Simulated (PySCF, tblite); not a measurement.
# CH7O2+, an ion with solvent molecules as drawn: NMR shifts, interaction energy, spin-spin couplings and core binding energies, part 2 of 3

tblite 0.8.0 and PySCF 2.14.0. Atoms count from 0, parts from 1. The steps go on from the part before.

## (5) Counterpoise and decomposition: wB97M-D3(BJ)/def2-TZVPD

The job: settings as JSON, then the geometry in Å.

```
{"job": {"kind": "inter", "xc": "wB97M-D3(BJ)", "basis": "def2-TZVPD", "pairs": false}, "charge": 1, "multiplicity": 1, "parts": [{"atoms": "0-3", "charge": 1, "multiplicity": 1}, {"atoms": "4-9", "charge": 0, "multiplicity": 1}]}
O     -0.235083    -0.027224    -0.067819
H      0.109195    -0.682266     0.551060
H     -1.074924     0.314393     0.260322
H      0.326017     0.225066    -1.274851
C      1.420901     1.723558    -2.414771
O      0.840717     0.402539    -2.202280
H      2.170019     1.626250    -3.205957
H      1.898334     1.996269    -1.469728
H      0.634494     2.436590    -2.685216
H      0.391759     0.033555    -2.976739
```

With the program's defaults for keys left out, this is: wB97M-D3(BJ)/def2-TZVPD interaction energy, counterpoise and uncorrected, gas phase.

Standard output:

```text
part 1, own basis, geometry of the cluster
coarse grid: 12600 points
cycle   1  E = -76.6603605206  dE =  2.045e-01  |g| = 3.025e-01  |ddm| = 9.990e-01
cycle   2  E = -76.6728047594  dE = -1.244e-02  |g| = 2.299e-01  |ddm| = 2.415e-01
cycle   3  E = -76.6806791505  dE = -7.874e-03  |g| = 4.939e-02  |ddm| = 9.123e-02
cycle   4  E = -76.6811311443  dE = -4.520e-04  |g| = 3.697e-03  |ddm| = 2.509e-02
cycle   5  E = -76.6811351167  dE = -3.972e-06  |g| = 6.644e-04  |ddm| = 2.581e-03
final grid: 27328 points
cycle   6  E = -76.6811201348  dE = -1.502e-07  |g| = 3.365e-04  |ddm| = 7.559e-04
cycle   7  E = -76.6811201471  dE = -1.227e-08  |g| = 3.297e-04  |ddm| = 2.784e-04
cycle   8  E = -76.6811201639  dE = -1.687e-08  |g| = 3.340e-05  |ddm| = 1.169e-04
cycle   9  E = -76.6811201649  dE = -9.225e-10  |g| = 1.155e-05  |ddm| = 4.821e-05
converged SCF energy = -76.6811201649

part 2, own basis, geometry of the cluster
coarse grid: 20248 points
cycle   1  E = -115.7236962304  dE =  2.796e-03  |g| = 5.840e-01  |ddm| = 1.515e+00
cycle   2  E = -115.7118986779  dE =  1.180e-02  |g| = 6.787e-01  |ddm| = 6.673e-01
cycle   3  E = -115.7875473100  dE = -7.565e-02  |g| = 2.751e-02  |ddm| = 2.964e-01
cycle   4  E = -115.7877043307  dE = -1.570e-04  |g| = 6.933e-03  |ddm| = 3.254e-02
cycle   5  E = -115.7877180444  dE = -1.371e-05  |g| = 1.325e-03  |ddm| = 9.750e-03
cycle   6  E = -115.7877186438  dE = -5.994e-07  |g| = 5.443e-04  |ddm| = 2.280e-03
final grid: 43904 points
cycle   7  E = -115.7877022775  dE = -7.321e-08  |g| = 4.362e-04  |ddm| = 2.690e-03
cycle   8  E = -115.7877022991  dE = -2.159e-08  |g| = 3.195e-04  |ddm| = 5.907e-04
cycle   9  E = -115.7877023215  dE = -2.242e-08  |g| = 1.598e-05  |ddm| = 1.849e-04
cycle  10  E = -115.7877023217  dE = -1.365e-10  |g| = 1.460e-05  |ddm| = 5.134e-05
converged SCF energy = -115.7877023217

part 1, own basis, relaxed alone
coarse grid: 12600 points
cycle   1  E = -76.7253324943  dE =  3.533e-01  |g| = 2.944e-01  |ddm| = 1.018e+00
cycle   2  E = -76.7440909432  dE = -1.876e-02  |g| = 1.151e-01  |ddm| = 2.025e-01
cycle   3  E = -76.7457154128  dE = -1.624e-03  |g| = 5.333e-02  |ddm| = 5.507e-02
cycle   4  E = -76.7461417463  dE = -4.263e-04  |g| = 8.057e-03  |ddm| = 2.338e-02
cycle   5  E = -76.7461525646  dE = -1.082e-05  |g| = 7.973e-04  |ddm| = 3.121e-03
cycle   6  E = -76.7461527406  dE = -1.760e-07  |g| = 6.010e-05  |ddm| = 8.222e-04
final grid: 27328 points
cycle   7  E = -76.7461534228  dE = -4.182e-09  |g| = 4.962e-05  |ddm| = 3.638e-04
cycle   8  E = -76.7461534230  dE = -1.621e-10  |g| = 4.601e-05  |ddm| = 5.689e-05
cycle   9  E = -76.7461534233  dE = -3.059e-10  |g| = 2.477e-06  |ddm| = 1.614e-05
converged SCF energy = -76.7461534233

part 2, own basis, relaxed alone
coarse grid: 20248 points
cycle   1  E = -115.7313856792  dE =  7.123e-02  |g| = 5.636e-01  |ddm| = 1.531e+00
cycle   2  E = -115.7261876821  dE =  5.198e-03  |g| = 6.290e-01  |ddm| = 6.636e-01
cycle   3  E = -115.7900614276  dE = -6.387e-02  |g| = 2.852e-02  |ddm| = 2.809e-01
cycle   4  E = -115.7902196352  dE = -1.582e-04  |g| = 6.697e-03  |ddm| = 3.252e-02
cycle   5  E = -115.7902322468  dE = -1.261e-05  |g| = 1.490e-03  |ddm| = 1.016e-02
cycle   6  E = -115.7902328522  dE = -6.054e-07  |g| = 5.701e-04  |ddm| = 2.216e-03
final grid: 43904 points
cycle   7  E = -115.7902249444  dE = -7.441e-08  |g| = 4.643e-04  |ddm| = 3.661e-03
cycle   8  E = -115.7902249676  dE = -2.311e-08  |g| = 3.466e-04  |ddm| = 7.502e-04
cycle   9  E = -115.7902249936  dE = -2.601e-08  |g| = 1.705e-05  |ddm| = 2.099e-04
cycle  10  E = -115.7902249937  dE = -1.034e-10  |g| = 1.425e-05  |ddm| = 6.150e-05
converged SCF energy = -115.7902249937

cluster
final grid: 71232 points
cycle   1  E = -192.5927940944  dE = -1.572e-01  |g| = 1.783e-01  |ddm| = 9.669e-01
cycle   2  E = -192.6012108754  dE = -8.417e-03  |g| = 1.094e-01  |ddm| = 2.636e-01
cycle   3  E = -192.6032072374  dE = -1.996e-03  |g| = 3.922e-02  |ddm| = 6.847e-02
cycle   4  E = -192.6035335929  dE = -3.264e-04  |g| = 1.001e-02  |ddm| = 3.600e-02
cycle   5  E = -192.6035653764  dE = -3.178e-05  |g| = 2.353e-03  |ddm| = 1.425e-02
cycle   6  E = -192.6035664856  dE = -1.109e-06  |g| = 8.670e-04  |ddm| = 2.042e-03
cycle   7  E = -192.6035666628  dE = -1.771e-07  |g| = 1.849e-04  |ddm| = 8.195e-04
cycle   8  E = -192.6035666731  dE = -1.038e-08  |g| = 5.481e-05  |ddm| = 2.214e-04
cycle   9  E = -192.6035666742  dE = -1.048e-09  |g| = 9.327e-06  |ddm| = 6.979e-05
cycle  10  E = -192.6035666742  dE = -4.837e-11  |g| = 1.973e-06  |ddm| = 2.034e-05
converged SCF energy = -192.6035666742

part 1 in the basis of the cluster
final grid: 71232 points
cycle   1  E = -76.6814292666  dE = -3.101e-04  |g| = 3.035e-03  |ddm| = 4.884e-01
cycle   2  E = -76.6814320262  dE = -2.760e-06  |g| = 3.769e-04  |ddm| = 5.733e-02
cycle   3  E = -76.6814320789  dE = -5.269e-08  |g| = 1.669e-04  |ddm| = 8.002e-03
cycle   4  E = -76.6814320831  dE = -4.203e-09  |g| = 4.531e-05  |ddm| = 2.337e-04
cycle   5  E = -76.6814320835  dE = -3.880e-10  |g| = 3.067e-06  |ddm| = 1.728e-04
converged SCF energy = -76.6814320835

part 2 in the basis of the cluster
final grid: 71232 points
cycle   1  E = -115.7878069546  dE = -1.061e-04  |g| = 2.119e-03  |ddm| = 3.554e-01
cycle   2  E = -115.7878090708  dE = -2.116e-06  |g| = 3.669e-04  |ddm| = 5.101e-02
cycle   3  E = -115.7878091493  dE = -7.856e-08  |g| = 1.721e-04  |ddm| = 9.570e-03
cycle   4  E = -115.7878091544  dE = -5.064e-09  |g| = 5.200e-05  |ddm| = 3.823e-04
cycle   5  E = -115.7878091551  dE = -6.861e-10  |g| = 7.748e-06  |ddm| = 2.554e-04
converged SCF energy = -115.7878091551

Interaction energy (kcal/mol)
  counterpoise      -85.504
  uncorrected       -85.768
  dispersion part    -1.214
  deformation        42.277
  binding           -43.227

Decomposition of the uncorrected value (kcal/mol)
  electrostatic     -46.545
  Pauli              67.421
  orbital          -105.431
  dispersion         -1.214

Charge of each part in the cluster: 0.772 0.228
```

Run time: 29 s. Hardware: 1 thread of Arm Neoverse V2, shared host; peak memory 0.57 GiB.

Contacts at this geometry (a selection, picked against the atoms' radii; other short pairs can be missing):

```tsv
atoms	distance (Å)	kind (by distance and angle)	angle (°)
H3···O5	1.07	bonding distance	–
```

The decomposition goes in steps from the parts' own densities: electrostatics between them unchanged, then the rise on making their orbitals orthogonal (called Pauli here; it holds the exchange-correlation between the parts too, so it can be small or negative at long range), then orbital relaxation, then the dispersion term. Charges of the parts share the cluster's density out in proportion to the parts' own densities.

The SCF energies in the log hold no dispersion term; the tabulated energies do.

The parts:

```tsv
part	SMILES	deformation (kcal/mol)	HOMO alone (eV)	charge in the cluster (e)
1	[OH3+]	40.68	-23.29	0.772
2	CO	1.60	-10.52	0.228
```

At this geometry H3 has moved to O5 of another part (1.08 Å), so this energy is mostly that of cutting a chemical bond between strained fragments, not an intermolecular interaction.

## (6) Interaction energy: PBE0-D3(BJ)/def2-TZVPD

The job: settings as JSON, then the geometry in Å.

```
{"job": {"kind": "inter", "xc": "PBE0", "basis": "def2-TZVPD", "disp": "d3bj"}, "charge": 1, "multiplicity": 1, "parts": [{"atoms": "0-3", "charge": 1, "multiplicity": 1}, {"atoms": "4-9", "charge": 0, "multiplicity": 1}]}
O     -0.235083    -0.027224    -0.067819
H      0.109195    -0.682266     0.551060
H     -1.074924     0.314393     0.260322
H      0.326017     0.225066    -1.274851
C      1.420901     1.723558    -2.414771
O      0.840717     0.402539    -2.202280
H      2.170019     1.626250    -3.205957
H      1.898334     1.996269    -1.469728
H      0.634494     2.436590    -2.685216
H      0.391759     0.033555    -2.976739
```

Level: PBE0-D3(BJ)/def2-TZVPD interaction energy, counterpoise and uncorrected, gas phase.

Standard output:

```text
part 1, own basis, geometry of the cluster
coarse grid: 2952 points
cycle   1  E = -76.5608053433  dE =  2.748e-01  |g| = 3.953e-01  |ddm| = 1.001e+00
cycle   2  E = -76.5412521366  dE =  1.955e-02  |g| = 5.343e-01  |ddm| = 3.677e-01
cycle   3  E = -76.5898913330  dE = -4.864e-02  |g| = 3.725e-02  |ddm| = 2.063e-01
cycle   4  E = -76.5901385890  dE = -2.473e-04  |g| = 2.365e-03  |ddm| = 1.639e-02
cycle   5  E = -76.5901396690  dE = -1.080e-06  |g| = 6.608e-04  |ddm| = 1.287e-03
final grid: 27328 points
cycle   6  E = -76.5889069733  dE = -2.018e-05  |g| = 2.451e-03  |ddm| = 7.526e-03
cycle   7  E = -76.5889061161  dE =  8.572e-07  |g| = 3.336e-03  |ddm| = 2.090e-03
cycle   8  E = -76.5889079588  dE = -1.843e-06  |g| = 1.752e-04  |ddm| = 1.248e-03
cycle   9  E = -76.5889079633  dE = -4.508e-09  |g| = 1.659e-05  |ddm| = 6.269e-05
cycle  10  E = -76.5889079633  dE = -5.299e-11  |g| = 3.084e-06  |ddm| = 8.898e-06
converged SCF energy = -76.5889079633

part 2, own basis, geometry of the cluster
coarse grid: 4656 points
cycle   1  E = -115.5718005785  dE =  5.788e-03  |g| = 6.016e-01  |ddm| = 1.532e+00
cycle   2  E = -115.4650516130  dE =  1.067e-01  |g| = 9.746e-01  |ddm| = 8.456e-01
cycle   3  E = -115.6380408854  dE = -1.730e-01  |g| = 4.882e-02  |ddm| = 4.896e-01
cycle   4  E = -115.6384179341  dE = -3.770e-04  |g| = 2.124e-02  |ddm| = 3.606e-02
cycle   5  E = -115.6385183444  dE = -1.004e-04  |g| = 4.894e-03  |ddm| = 1.379e-02
cycle   6  E = -115.6385234314  dE = -5.087e-06  |g| = 3.193e-04  |ddm| = 3.491e-03
final grid: 43904 points
cycle   7  E = -115.6361384186  dE = -2.145e-05  |g| = 7.802e-03  |ddm| = 5.806e-02
cycle   8  E = -115.6361272570  dE =  1.116e-05  |g| = 1.110e-02  |ddm| = 8.793e-03
cycle   9  E = -115.6361497620  dE = -2.250e-05  |g| = 1.021e-03  |ddm| = 5.097e-03
cycle  10  E = -115.6361499649  dE = -2.029e-07  |g| = 1.401e-04  |ddm| = 6.313e-04
cycle  11  E = -115.6361499690  dE = -4.159e-09  |g| = 1.793e-05  |ddm| = 9.358e-05
cycle  12  E = -115.6361499691  dE = -6.003e-11  |g| = 2.554e-06  |ddm| = 1.855e-05
converged SCF energy = -115.6361499691

part 1, own basis, relaxed alone
coarse grid: 2952 points
cycle   1  E = -76.6399266713  dE =  3.689e-01  |g| = 3.360e-01  |ddm| = 1.017e+00
cycle   2  E = -76.6419132893  dE = -1.987e-03  |g| = 3.294e-01  |ddm| = 2.490e-01
cycle   3  E = -76.6584974404  dE = -1.658e-02  |g| = 5.373e-02  |ddm| = 1.346e-01
cycle   4  E = -76.6589506289  dE = -4.532e-04  |g| = 5.067e-03  |ddm| = 2.174e-02
cycle   5  E = -76.6589543641  dE = -3.735e-06  |g| = 2.376e-04  |ddm| = 1.797e-03
final grid: 27328 points
cycle   6  E = -76.6553032796  dE = -2.388e-05  |g| = 9.822e-04  |ddm| = 9.077e-03
cycle   7  E = -76.6553033871  dE = -1.075e-07  |g| = 2.821e-04  |ddm| = 5.590e-04
cycle   8  E = -76.6553033936  dE = -6.473e-09  |g| = 1.886e-04  |ddm| = 1.571e-04
cycle   9  E = -76.6553033988  dE = -5.209e-09  |g| = 4.530e-05  |ddm| = 8.176e-05
cycle  10  E = -76.6553033991  dE = -3.236e-10  |g| = 2.637e-06  |ddm| = 1.705e-05
converged SCF energy = -76.6553033991

part 2, own basis, relaxed alone
coarse grid: 4656 points
cycle   1  E = -115.5791053912  dE =  6.209e-02  |g| = 5.861e-01  |ddm| = 1.556e+00
cycle   2  E = -115.4913041119  dE =  8.780e-02  |g| = 9.139e-01  |ddm| = 8.435e-01
cycle   3  E = -115.6416101648  dE = -1.503e-01  |g| = 4.540e-02  |ddm| = 4.752e-01
cycle   4  E = -115.6419377542  dE = -3.276e-04  |g| = 1.801e-02  |ddm| = 3.324e-02
cycle   5  E = -115.6420071304  dE = -6.938e-05  |g| = 4.965e-03  |ddm| = 1.211e-02
cycle   6  E = -115.6420124067  dE = -5.276e-06  |g| = 3.239e-04  |ddm| = 3.584e-03
final grid: 43904 points
cycle   7  E = -115.6393341065  dE = -2.363e-05  |g| = 7.313e-03  |ddm| = 6.687e-02
cycle   8  E = -115.6393259649  dE =  8.142e-06  |g| = 9.973e-03  |ddm| = 8.306e-03
cycle   9  E = -115.6393438131  dE = -1.785e-05  |g| = 8.647e-04  |ddm| = 4.581e-03
cycle  10  E = -115.6393439556  dE = -1.425e-07  |g| = 1.495e-04  |ddm| = 5.585e-04
cycle  11  E = -115.6393439605  dE = -4.839e-09  |g| = 1.667e-05  |ddm| = 1.063e-04
cycle  12  E = -115.6393439605  dE = -4.809e-11  |g| = 2.174e-06  |ddm| = 1.791e-05
converged SCF energy = -115.6393439605

cluster
final grid: 71232 points
cycle   1  E = -192.3530519425  dE = -1.579e-01  |g| = 2.153e-01  |ddm| = 1.104e+00
cycle   2  E = -192.3571623104  dE = -4.110e-03  |g| = 1.943e-01  |ddm| = 3.574e-01
cycle   3  E = -192.3638169331  dE = -6.655e-03  |g| = 5.414e-02  |ddm| = 1.254e-01
cycle   4  E = -192.3642725775  dE = -4.556e-04  |g| = 7.151e-03  |ddm| = 2.859e-02
cycle   5  E = -192.3642802420  dE = -7.665e-06  |g| = 3.908e-03  |ddm| = 6.983e-03
cycle   6  E = -192.3642827962  dE = -2.554e-06  |g| = 9.527e-04  |ddm| = 2.365e-03
cycle   7  E = -192.3642829443  dE = -1.481e-07  |g| = 1.800e-04  |ddm| = 5.082e-04
cycle   8  E = -192.3642829511  dE = -6.762e-09  |g| = 4.269e-05  |ddm| = 1.326e-04
cycle   9  E = -192.3642829515  dE = -4.118e-10  |g| = 3.847e-06  |ddm| = 3.716e-05
converged SCF energy = -192.3642829515

part 1 in the basis of the cluster
final grid: 71232 points
cycle   1  E = -76.5892662891  dE = -3.594e-04  |g| = 1.571e-03  |ddm| = 5.414e-01
cycle   2  E = -76.5892668342  dE = -5.451e-07  |g| = 3.143e-04  |ddm| = 2.302e-02
cycle   3  E = -76.5892668278  dE =  6.421e-09  |g| = 4.008e-04  |ddm| = 1.292e-03
cycle   4  E = -76.5892668550  dE = -2.722e-08  |g| = 3.763e-05  |ddm| = 1.682e-04
cycle   5  E = -76.5892668553  dE = -2.750e-10  |g| = 2.403e-06  |ddm| = 2.475e-05
converged SCF energy = -76.5892668553

part 2 in the basis of the cluster
final grid: 71232 points
cycle   1  E = -115.6362504238  dE = -1.021e-04  |g| = 8.932e-04  |ddm| = 3.341e-01
cycle   2  E = -115.6362506783  dE = -2.546e-07  |g| = 2.649e-04  |ddm| = 1.553e-02
cycle   3  E = -115.6362506759  dE =  2.407e-09  |g| = 3.063e-04  |ddm| = 1.048e-03
cycle   4  E = -115.6362506915  dE = -1.560e-08  |g| = 4.204e-05  |ddm| = 1.887e-04
cycle   5  E = -115.6362506919  dE = -3.325e-10  |g| = 4.394e-06  |ddm| = 3.250e-05
converged SCF energy = -115.6362506919

Interaction energy (kcal/mol)
  counterpoise      -87.821
  uncorrected       -88.111
  dispersion part    -0.744
  deformation        43.612
  binding           -44.209

Decomposition of the uncorrected value (kcal/mol)
  electrostatic     -46.743
  Pauli              65.506
  orbital          -106.129
  dispersion         -0.744

Charge of each part in the cluster: 0.770 0.230
```

It took 13 s on 1 thread of Arm Neoverse V2, shared host; peak memory 0.57 GiB.

Counterpoise interaction energy: -87.82 kcal/mol.

At this geometry H3 has moved to O5 of another part (1.08 Å), so this energy is mostly that of cutting a chemical bond between strained fragments, not an intermolecular interaction.

(Part 2 of 3 ends here.)
